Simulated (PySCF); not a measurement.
Field gradients from PBE0/pcSseg-1 densities (PySCF, non-relativistic) at PBE0-D3(BJ)/def2-SVP geometries, isolated species, one conformer each; χzz is the principal value of largest magnitude, with Q(14N) = 0.02044 b, Q(11B) = 0.04059 b, Q(17O) = −0.0256 b. Where η is near 1, a small change in the tensor can flip the sign of χzz. A larger basis could move these couplings by a tenth or more.

Problem. These 14N couplings (χzz in MHz, η) are listed in rising order: (-5.899, 0.18); (-4.470, 0.14); (-3.512, 0.97); (-2.629, 0.25). Assign them to: the amide nitrogen of `O=CN[CH]([GeH3])[GeH3]`; N4 (nitrogen bound to a thiocarbonyl carbon) in `[NH2:1][C:2](=[S:3])[N:4]1[N:5]=[CH:6][c:7]2[cH:8][cH:9][cH:10][cH:11][c:12]2[B:13]1[OH:14]`; the nitrogen bonded to 2 C and Ge of `C[N](C)[GeH3]`; the nitrogen bonded to B, C and 2 H of `[H]B([H])([H])<-NC`.

Solution. -5.899 MHz, η 0.18: the nitrogen bonded to 2 C and Ge of `C[N](C)[GeH3]`; -4.470 MHz, η 0.14: the amide nitrogen of `O=CN[CH]([GeH3])[GeH3]`; -3.512 MHz, η 0.97: N4 (nitrogen bound to a thiocarbonyl carbon) in `[NH2:1][C:2](=[S:3])[N:4]1[N:5]=[CH:6][c:7]2[cH:8][cH:9][cH:10][cH:11][c:12]2[B:13]1[OH:14]`; -2.629 MHz, η 0.25: the nitrogen bonded to B, C and 2 H of `[H]B([H])([H])<-NC`.

Problem. These 11B couplings (χzz in MHz, η) are listed in rising order: (2.359, 0.00); (3.027, 0.32); (3.292, 0.47); (3.477, 0.61); (5.541, 0.78). Assign them to: the boron bonded to C and H of `B=C`; the three-coordinate boron of `CC(=S)[C@@H]1CCOBO1`; the four-coordinate boron of `[BH3-][NH2+]C`; the boron bonded to 2 Cl and Si of `[SiH3]B(Cl)Cl`; the ring boron of `NC(=S)N1N=Cc2ccccc2B1O`.

Solution. 2.359 MHz, η 0.00: the four-coordinate boron of `[BH3-][NH2+]C`; 3.027 MHz, η 0.32: the ring boron of `NC(=S)N1N=Cc2ccccc2B1O`; 3.292 MHz, η 0.47: the three-coordinate boron of `CC(=S)[C@@H]1CCOBO1`; 3.477 MHz, η 0.61: the boron bonded to 2 Cl and Si of `[SiH3]B(Cl)Cl`; 5.541 MHz, η 0.78: the boron bonded to C and H of `B=C`.

Problem. Rank these 17O sites by the size of the quadrupole coupling, smallest first.
A. The boron-bound oxygen of `NC(=S)N1N=Cc2ccccc2B1O`
B. The amide oxygen of `O=CN[CH]([GeH3])[GeH3]`
C. O7 (boron-bound oxygen) in `[CH3:1][C:2](=[S:3])[C@@H:4]1[CH2:5][CH2:6][O:7][BH:8][O:9]1`
D. The silyl ether oxygen of `C=C(O[SiH3])C(Cl)(Cl)Cl`

Solution. A (8.430 MHz), B (8.811 MHz), C (9.302 MHz), D (10.06 MHz).

All sites together:

```tsv
nucleus	site	Vzz (au)	η	χzz (MHz)
14N	the amide nitrogen of O=CN[CH]([GeH3])[GeH3]	-0.931	0.14	-4.470
14N	N4 (nitrogen bound to a thiocarbonyl carbon) in [NH2:1][C:2](=[S:3])[N:4]1[N:5]=[CH:6][c:7]2[cH:8][cH:9][cH:10][cH:11][c:12]2[B:13]1[OH:14]	-0.731	0.97	-3.512
14N	the nitrogen bonded to 2 C and Ge of C[N](C)[GeH3]	-1.228	0.18	-5.899
14N	the nitrogen bonded to B, C and 2 H of [H]B([H])([H])<-NC	-0.547	0.25	-2.629
11B	the boron bonded to C and H of B=C	0.581	0.78	5.541
11B	the three-coordinate boron of CC(=S)[C@@H]1CCOBO1	0.345	0.47	3.292
11B	the four-coordinate boron of [BH3-][NH2+]C	0.247	0.00	2.359
11B	the boron bonded to 2 Cl and Si of [SiH3]B(Cl)Cl	0.365	0.61	3.477
11B	the ring boron of NC(=S)N1N=Cc2ccccc2B1O	0.317	0.32	3.027
17O	the silyl ether oxygen of C=C(O[SiH3])C(Cl)(Cl)Cl	1.673	0.18	-10.06
17O	O7 (boron-bound oxygen) in [CH3:1][C:2](=[S:3])[C@@H:4]1[CH2:5][CH2:6][O:7][BH:8][O:9]1	1.546	0.03	-9.302
17O	the amide oxygen of O=CN[CH]([GeH3])[GeH3]	-1.465	0.06	8.811
17O	the boron-bound oxygen of NC(=S)N1N=Cc2ccccc2B1O	1.402	0.14	-8.430
```

Timing: 9 timed runs behind this (PBE0/pcSseg-1 NMR shielding; inputs of 5 to 22 atoms) needed 3.2 s to 1.9 min of wall time each (median 11 s), on one thread of various Arm Neoverse and Intel Xeon processors (where recorded). Some hosts were shared with other jobs.
